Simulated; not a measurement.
`c1cocn1` → `CC(=O)C#N`  (isomerisation)

Program: an electronic-structure code. Geometries: PBE0-D4/def2-TZVP. ΔE: electronic, gas phase. CBS: MP2 limit from def2 TZ/QZ plus the TZ coupled-cluster correction, frozen cores. This one scheme is used for every species.

```json
{"species": "`c1cocn1`", "SCS-MP2/def2-QZVPP energy (Eh)": "-245.68309"}
{"species": "`CC(=O)C#N`", "SCS-MP2/def2-QZVPP energy (Eh)": "-245.68451"}
```

Question: Work out ΔE.

Answer: ΔE = (-245.68451) − (-245.68309) = -0.00142 Eh = -0.04 eV. CCSD(T)/CBS gives +0.13 eV.

Largest T1 diagnostic among the species: 0.015.

In def2-TZVPP, CCSD(T) changes the Hartree–Fock value by +0.25 eV (the triples alone add +0.05 eV) and MP2 changes it by +0.31 eV. At CCSD(T), def2-SVP lies −0.16 eV from the extrapolated value and def2-TZVPP −0.08 eV.

Wall-clock times of runs on species here: PBE0-D4/def2-TZVP vibrational analysis (2 runs), 73 s to 1.9 min each. They ran on 2 threads of AMD EPYC 7R13 (where recorded), plus one NVIDIA H100 GPU for one of the runs. Some shared hosts and GPUs; development build.
